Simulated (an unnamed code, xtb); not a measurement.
PBE against CCSD(T) for PH2, multiplicity 2. Each level is taken at its own relaxed geometries (xtb for GFN1-xTB; the unnamed code for the rest; where no basis is named, def2-TZVP; correlated levels with the program's default frozen cores; DFT functionals carry a dispersion term only where D3 is named; B3LYP without a tag has the VWN-RPA local term).

The structure compared is the lowest at CCSD(T) among those that both levels reach and that pass the checks made (modes over 15 cm⁻¹, clear bonding, no singlet with degenerate open orbitals and, where defined, T1 under 0.022 for singlets or 0.03 for open shells and <S²> within 0.1 of the pure value). Its geometry at CCSD(T):

```xyz
3

P      0.6582     0.0000     0.0000
H     -0.3291     0.0000     1.0232
H     -0.3291     0.0000    -1.0232
```
Charge 0, spin multiplicity 2.

| quantity | GFN1-xTB | B3LYP/6-31G* | HF | PBE | MP2 | CCSD(T) |
|---|---|---|---|---|---|---|
| mean P–H bond (Å) | 1.405 | 1.430 | 1.409 | ___ | 1.414 | 1.422 |
| highest mode (cm⁻¹) | 2302 | 2388 | 2512 | ___ | 2477 | 2406 |
| harmonic zero-point energy (kcal/mol) | 8.22 | 8.46 | 8.93 | ___ | 8.73 | 8.50 |

Problem. Estimate the withheld PBE values from the levels shown.

Solution. 
- mean P–H bond (Å), PBE: 1.436
- highest mode (cm⁻¹), PBE: 2320
- harmonic zero-point energy (kcal/mol), PBE: 8.16

PBE − CCSD(T): mean P–H bond (Å) +0.014; highest mode (cm⁻¹) -86; harmonic zero-point energy (kcal/mol) -0.34.

The ab initio and DFT runs are unrestricted. Only some starts were tried; other isomers or loose complexes may lie lower. Modes are matched by rank, not by symmetry. 

CCSD(T) is a level with limits of its own, so these are differences from it and not errors. Differences are taken before rounding.
Like structures have the same bonds, angles within 12° and torsions within 30°; open shells and d-metal species must also agree within 0.045 Å and 12 % in the top mode, and such a diatomic may not be both longer by over 0.015 Å and stiffer by over 3 % at one level, to screen out the grossest mismatches of electronic state.
GFN1-xTB: This xTB method has no spin polarisation; the multiplicity only sets the occupations.
B3LYP/6-31G*, HF, MP2, CCSD(T): The run left the line of its start without a push: numerical noise or an electronic solution of lower symmetry bent it.
Bonds are judged by distance (1.2 times the sum of covalent radii, 1.32 for bridging hydrogen, 1.5 where pieces are held stiffly; atoms across a flat four-ring of two O, N, S or halogen bridges, and doubly bridged s-block atoms, are not joined).
